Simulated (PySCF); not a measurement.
Geometries of 2 isomers of C5H8S, from PBE0-D3(BJ)/def2-SVP geometry optimisation, gas phase (PySCF). One conformer each, no zero-point energy, no frequencies.

Problem. Which isomer lies lower at this level?
A.
```xyz
14
angstrom
C      1.467    0.015    0.264
C      1.205    1.324    0.133
S     -0.357    2.056   -0.160
C     -1.417    0.603    0.092
C     -0.838   -0.654   -0.538
C      0.466   -1.091    0.123
H      2.501   -0.270    0.483
H      2.006    2.064    0.213
H     -2.387    0.867   -0.354
H     -1.572    0.464    1.174
H     -1.579   -1.467   -0.469
H     -0.668   -0.468   -1.612
H      0.915   -1.908   -0.466
H      0.258   -1.533    1.115
```
B.
```xyz
14
angstrom
C      2.604    1.810   -0.331
C      1.386    1.248   -0.352
C      1.092   -0.091    0.117
C     -0.122   -0.678    0.102
S     -1.592    0.060   -0.489
C     -2.766   -1.279   -0.202
H      2.772    2.825   -0.697
H      3.473    1.268    0.057
H      0.543    1.827   -0.749
H      1.927   -0.675    0.517
H     -0.237   -1.698    0.482
H     -2.836   -1.527    0.866
H     -2.501   -2.174   -0.783
H     -3.744   -0.914   -0.544
```

Solution. A. That is `C1=CSCCC1`, 24.0 kcal/mol below the other.

```json
{"SMILES": "C1=CSCCC1", "atoms numbered as above": "[CH:1]1=[CH:2][S:3][CH2:4][CH2:5][CH2:6]1", "E (Eh)": "-592.89705", "relative (kcal/mol)": "0.0", "relative (kJ/mol)": "0.0", "dipole (D)": "1.65"}
{"SMILES": "C=C/C=C\\SC", "atoms numbered as above": "[CH2:1]=[CH:2]/[CH:3]=[CH:4]\\[S:5][CH3:6]", "E (Eh)": "-592.85875", "relative (kcal/mol)": "24.0", "relative (kJ/mol)": "100.5", "dipole (D)": "1.81"}
```

Run times: of two timed runs behind this (PBE0-D3(BJ)/def2-SVP geometry optimisation; inputs of 14 atoms), the shorter took 26 s of wall time and the longer 46 s, on one thread (processor not recorded).
